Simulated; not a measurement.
Input file for the program: R-PBE/def2-TZVPPD on C3H6O (SMILES CC(C)=O) with ghost functions, monomers drawn apart or pushed together. Files ending in .json are basis or fitting sets from the Basis Set Exchange.

Input:
```yaml
crystal:
  periodic: [false, false, false]
  atoms:
    - {symbol: C, position_ang: [0.53916203, -0.23335912, 5.52165579]}
    - {symbol: C, position_ang: [0.34956235, 0.06571533, 4.05135696]}
    - {symbol: C, position_ang: [0.41159388, 1.52147550, 3.64698343]}
    - {symbol: O, position_ang: [0.15818985, -0.81410605, 3.24381716]}
    - {symbol: H, position_ang: [1.53056844, 0.09590020, 5.84366243]}
    - {symbol: H, position_ang: [-0.18820428, 0.32155035, 6.11929473]}
    - {symbol: H, position_ang: [0.43121532, -1.29991846, 5.70335432]}
    - {symbol: H, position_ang: [0.31351916, 1.61759062, 2.56859499]}
    - {symbol: H, position_ang: [-0.39053438, 2.07776403, 4.13912947]}
    - {symbol: H, position_ang: [1.35338213, 1.96741044, 3.97603186]}
basis:
  gaussian:
    orbitals: def2-TZVPPD.json
    ghost_atoms:
      - {symbol: H, position_ang: [-0.34819692, -0.23171982, -0.37029810]}
      - {symbol: H, position_ang: [-0.25523136, -0.43205205, 0.34241316]}
hamiltonian:
  xc: {name: PBE}
scf: {lower_state_search: off}
```

The head of its log:

```
WARN dft: RAYON_NUM_THREADS=2 ignored (pool sized by the plan → 2); use --threads N
Functional definition: PBE
these checks for a lower state are left out or cut short: stability, starts, cluster_reference, orbital_swaps, neighbouring_geometries, increment
integrals: 0.17 GiB planned
1164 factors; their error is unknown
mean field: 1.56 GiB planned
mean field evaluation 1: about -5238.8296 eV, gradient 7.7e1 eV
mean field evaluation 2: about -5214.3468 eV, gradient 1.2e2 eV
```

Question: Predict the final total energy.

Answer: -192.9908 hartree.
